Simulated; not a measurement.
Input file:

```yaml
crystal:
  periodic: [false, false, false]
  atoms:
    - {symbol: Sb, position_ang: [0.000000, 0.000000, 0.000000]}
    - {symbol: H, position_ang: [0.000000, 0.000000, 2.988000]}
basis:
  gaussian: {orbitals: def2-SVP, fitting: {mean_field: def2-universal-jkfit}}
total_charge: 1
magnetization: {spin_polarized: true, initial_magnetization: 3}
hamiltonian: {xc: {name: PBE0}}
correlation: {method: bccd_t, electrons: outside_noble_gas}
scf: {lower_state_search: light}
```

```sh
$ dft run in.yaml --threads 1 --pin off --events-out ev --progress --plain --max-ram 2393MiB
```

Log:

```
236 factors; integrals over basis functions are off by at most 6.0e-1 eV
mean field evaluation 1: about -6540.1101 eV, gradient 9.1e0 eV
mean field evaluation 2: about -6540.1102 eV, gradient 9.1e0 eV
mean field evaluation 4: about -6541.5506 eV, gradient 1.1e0 eV
mean field evaluation 8: about -6541.5652 eV, gradient 7.5e-3 eV
mean field evaluation 16: about -6541.5264 eV, gradient 7.5e-1 eV
mean field evaluation 32: about -6541.5642 eV, gradient 6.4e-2 eV
mean field -6541.56515494 eV, -240.3980854120 hartree, gradient 1.3e-6 eV, S^2 3.752360; 5 other end points of the search recorded, 0 dependent functions left out
9 core orbitals not correlated: weight in the atoms' cores, before any rotation towards them, 1.000 or more for the frozen orbitals, at most 0.000 for the correlated occupied ones
reference -6515.77796938 eV, -239.4504238217 hartree; 4, 1 occupied and 18, 21 virtual orbitals, 236 factors
second order -1.04730344 eV of doubles, -0.14198850 eV of singles
cycle   1  -1.48232136 eV  change   -3.0e-1 eV  update   5.0e-2
cycle   2  -1.59137830 eV  change   -1.1e-1 eV  update   2.0e-2
cycle   3  -1.59219150 eV  change   -8.1e-4 eV  update   6.2e-3
cycle   4  -1.59177994 eV  change    4.1e-4 eV  update   1.4e-3
cycle   5  -1.59081769 eV  change    9.6e-4 eV  update   4.0e-4
cycle   6  -1.59090407 eV  change   -8.6e-5 eV  update   1.9e-4
cycle   7  -1.59093514 eV  change   -3.1e-5 eV  update   1.2e-4
cycle   8  -1.59094412 eV  change   -9.0e-6 eV  update   5.2e-5
cycle   9  -1.59096629 eV  change   -2.2e-5 eV  update   1.4e-5
cycle  10  -1.59096700 eV  change   -7.1e-7 eV  update   4.9e-6
perturbative correction -0.01541593 eV, -0.0005665249 hartree
Total energy: -6517.38435230 eV, -239.5094573053 hartree
```

Ran on 1 thread of Arm Neoverse V2, shared host: 1.3 s wall, 0.21 GiB peak host memory.
